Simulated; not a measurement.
Input file:

```yaml
crystal:
  periodic: [false, false, false]
  atoms:
    - {symbol: P, position_ang: [0.000000, 0.000000, 0.000000]}
    - {symbol: H, position_ang: [0.000000, 0.000000, 1.427400]}
basis:
  gaussian: {orbitals: aug-cc-pVDZ}
correlation: {active_space: {window: {electrons: 2, orbitals: 2}}}
magnetization: {spin_polarized: true, initial_magnetization: 0}
```

```sh
$ dft run in.yaml --threads 1 --pin off --events-out ev --progress --plain --max-ram 2393MiB
```

**Question.** How does this run end?

**Answer.** Refused. The input was made wrong on purpose (active space on unrestricted orbitals), so the run isn't a sound calculation of what was asked.
```
Error: invalid value for `correlation.active_space`: it starts from restricted Hartree–Fock orbitals; set hamiltonian.xc: hf without magnetization.spin_polarized
```

Timing: the run behind this (2 atoms in its input) lasted 0.03 s of wall time on one thread of Arm Neoverse V1. The host was shared, and the program was a development build.
